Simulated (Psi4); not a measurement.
# MgNH2Cl (SMILES [NH2][Mg][Cl]): M06-2X/def2-TZVP (sweep point 3)

What is the vertical singlet–triplet gap of MgNH2Cl at M06-2X/def2-TZVP (sweep point 3)? 

The results are computed with Psi4 1.11.

### 1 The molecule

MgNH2Cl: 5 atoms, total charge 0, spin state singlet. As SMILES, `[NH2][Mg][Cl]`. Geometry: relaxed at PBE0-D4/def2-TZVP.

Bond lengths: N1–Mg2 1.874 Å, Mg2–Cl3 2.184 Å, N1–H4 1.009 Å, N1–H5 1.009 Å. Angles: N1–Mg2–Cl3 180.0°, Mg2–N1–H4 126.3°, Mg2–N1–H5 126.3°, H4–N1–H5 107.3°.

### 2 A single-point energy at M06-2X/def2-TZVP (sweep point 3)

calc.py

```python
import psi4

psi4.set_memory(1600000000)
psi4.set_num_threads(1)
psi4.set_output_file('run.log', False)

mol = psi4.geometry("""
0 1
N     -0.617700     0.544600    -0.444600
Mg     0.624500    -0.561800     0.418000
Cl     2.072300    -1.850800     1.423300
H     -0.787700     1.519100    -0.248100
H     -1.241500     0.275300    -1.190000
symmetry c1
""")

psi4.set_options({
    'puream': True,
    'scf_type': 'pk',
    'dft_radial_points': 99,
    'dft_spherical_points': 590,
})

result = psi4.energy('m06-2x/def2-TZVP')
print(f'm06-2x/def2-TZVP energy: {result:.10f} Eh')
```

Launch:

```console
$ python calc.py
```

run.log:

```text
[...]
  Running in c1 symmetry.
[...]
  Nuclear repulsion =  105.039113346600317
[...]
  Multiplicity = 1
[...]
  Nalpha       = 19
  Nbeta        = 19
[...]
    Number of basis functions: 112
[...]
   @RKS iter   1:  -715.97892317926380   -4.51443e-01   7.97197e-03 ADIIS/DIIS
[...]
   @RKS iter   9:  -716.30630992149054   -7.98354e-09   1.36504e-07 DIIS
[...]
    Orbital Energies [Eh]
    ---------------------
    Doubly Occupied:
       1A   -102.596390     2A    -47.592110     3A    -14.694219
       4A     -9.760394     5A     -7.479800     6A     -7.478610
       7A     -7.478574     8A     -3.348385     9A     -2.041991
      10A     -2.040942    11A     -2.037247    12A     -0.895428
      13A     -0.865957    14A     -0.515955    15A     -0.431769
      16A     -0.396185    17A     -0.366324    18A     -0.366196
      19A     -0.298468
[...]
  @RKS Final Energy:  -716.30630992149054
   => Energetics <=
    Nuclear Repulsion Energy =            105.0391133466003168
    One-Electron Energy =               -1201.0495642311011579
    Two-Electron Energy =                 404.6303291827745170
    DFT Exchange-Correlation Energy =     -24.9261882197641391
    Empirical Dispersion Energy =           0.0000000000000000
    VV10 Nonlocal Energy =                  0.0000000000000000
    Total Energy =                       -716.3063099214905378
[...]
 Multipole Moments:
 ------------------------------------------------------------------------------------
     Multipole            Electronic (a.u.)      Nuclear  (a.u.)        Total (a.u.)
 ------------------------------------------------------------------------------------
 L = 1.  Multiply by 2.5417464519 to convert [e a0] to [Debye]
 Dipole X            :          4.1763465           -4.7824906           -0.6061442
 Dipole Y            :         -3.7186268            4.2572598            0.5386329
 Dipole Z            :          2.8988386           -3.3187773           -0.4199387
 Magnitude           :                                                    0.9131729
[...]
```

Standard output:

```text
m06-2x/def2-TZVP energy: -716.3063099215 Eh
```

It took 15 s on 1 thread of Intel Xeon 6975P-C (Granite Rapids), shared host; peak memory 0.65 GiB.

### 3 The triplet, same level

run.py

```python
import psi4

psi4.set_memory('1600 MB')
psi4.set_num_threads(1)
psi4.set_output_file('output.dat', False)

geom = psi4.geometry("""
0 3
N     -0.617700     0.544600    -0.444600
Mg     0.624500    -0.561800     0.418000
Cl     2.072300    -1.850800     1.423300
H     -0.787700     1.519100    -0.248100
H     -1.241500     0.275300    -1.190000
symmetry c1
""")

options = {'reference': 'uks', 'puream': True, 'scf_type': 'pk', 'dft_radial_points': 99, 'dft_spherical_points': 590, 'maxiter': 150}
psi4.set_options(options)

energy_value = psi4.energy("m06-2x/def2-TZVP")
print(f'm06-2x/def2-TZVP energy: {energy_value:.10f} Eh')
for k, v in sorted(psi4.core.scalar_variables().items()):
    print(f'{k:45s} {v:18.10f}')
```

Launch:

```console
$ python run.py
```

output.dat:

```text
[...]
  Running in c1 symmetry.
[...]
  Nuclear repulsion =  105.039113346600317
[...]
  Multiplicity = 3
[...]
  Nalpha       = 20
  Nbeta        = 18
[...]
    Number of basis functions: 112
[...]
   @UKS iter   1:  -715.70387327252388   -1.76393e-01   8.17769e-03 ADIIS/DIIS
[...]
   @UKS iter  13:  -716.15983176639622   -6.83542e-08   4.56496e-07 DIIS
[...]
   @S^2 Observed:                2.004381012E+00
[...]
    Orbital Energies [Eh]
    ---------------------
    Alpha Occupied:
       1A   -102.561792     2A    -47.586229     3A    -14.878699
       4A     -9.726013     5A     -7.445874     6A     -7.444251
       7A     -7.444184     8A     -3.340739     9A     -2.032013
      10A     -2.030544    11A     -2.030330    12A     -1.084124
      13A     -0.835072    14A     -0.669447    15A     -0.578900
      16A     -0.510450    17A     -0.376752    18A     -0.334188
      19A     -0.333968    20A     -0.161058
    Alpha Virtual:
      21A     -0.011042    22A      0.000290    23A      0.032714
      24A      0.082003    25A      0.106658    26A      0.114274
[...]
  @UKS Final Energy:  -716.15983176639622
   => Energetics <=
    Nuclear Repulsion Energy =            105.0391133466003168
    One-Electron Energy =               -1200.2011070058224504
    Two-Electron Energy =                 403.8723247529206333
    DFT Exchange-Correlation Energy =     -24.8701628600946734
    Empirical Dispersion Energy =           0.0000000000000000
    VV10 Nonlocal Energy =                  0.0000000000000000
    Total Energy =                       -716.1598317663962234
[...]
 Multipole Moments:
 ------------------------------------------------------------------------------------
     Multipole            Electronic (a.u.)      Nuclear  (a.u.)        Total (a.u.)
 ------------------------------------------------------------------------------------
 L = 1.  Multiply by 2.5417464519 to convert [e a0] to [Debye]
 Dipole X            :          2.8068992           -4.7824906           -1.9755914
 Dipole Y            :         -2.4979747            4.2572598            1.7592851
 Dipole Z            :          1.9472213           -3.3187773           -1.3715560
 Magnitude           :                                                    2.9798005
[...]
```

On the terminal:

```text
m06-2x/def2-TZVP energy: -716.1598317664 Eh
CURRENT ENERGY                                   -716.1598317664
CURRENT REFERENCE ENERGY                         -716.1598317664
DD SOLVATION ENERGY                                 0.0000000000
DFT FUNCTIONAL TOTAL ENERGY                      -716.1598317664
DFT TOTAL ENERGY                                 -716.1598317664
DFT VV10 ENERGY                                     0.0000000000
DFT XC ENERGY                                     -24.8701628601
GRID ELECTRONS ALPHA                               19.9999997610
GRID ELECTRONS BETA                                17.9999998719
GRID ELECTRONS TOTAL                               37.9999996328
NUCLEAR REPULSION ENERGY                          105.0391133466
ONE-ELECTRON ENERGY                             -1200.2011070058
PCM POLARIZATION ENERGY                             0.0000000000
PE ENERGY                                           0.0000000000
SCF ITERATION ENERGY                             -716.1598317664
SCF ITERATIONS                                     13.0000000000
SCF TOTAL ENERGY                                 -716.1598317664
TWO-ELECTRON ENERGY                               403.8723247529
XC GRID RADIAL POINTS                              99.0000000000
XC GRID SPHERICAL POINTS                          590.0000000000
XC GRID TOTAL POINTS                           278997.0000000000
```

Run time: 29 s. Hardware: 1 thread of Intel Xeon 6975P-C (Granite Rapids), shared host; peak memory 0.65 GiB.

### 4 What came out

Level: M06-2X/def2-TZVP (sweep point 3).

```
                                        quantity          value
                           singlet: total energy  -716.30631 Eh
                          singlet: dipole moment         2.32 D
                            singlet: HOMO energy       -8.12 eV
                            singlet: LUMO energy       -0.84 eV
                          singlet: HOMO–LUMO gap        7.28 eV
                           triplet: total energy  -716.15983 Eh
                          triplet: dipole moment         7.57 D
     triplet: HOMO energy (highest over α and β)       -4.38 eV
                                   triplet: ⟨S²⟩          2.004
vertical energy of the triplet above the singlet       3.986 eV
```

At this shape the triplet lies 3.99 eV (385 kJ/mol) above the singlet.
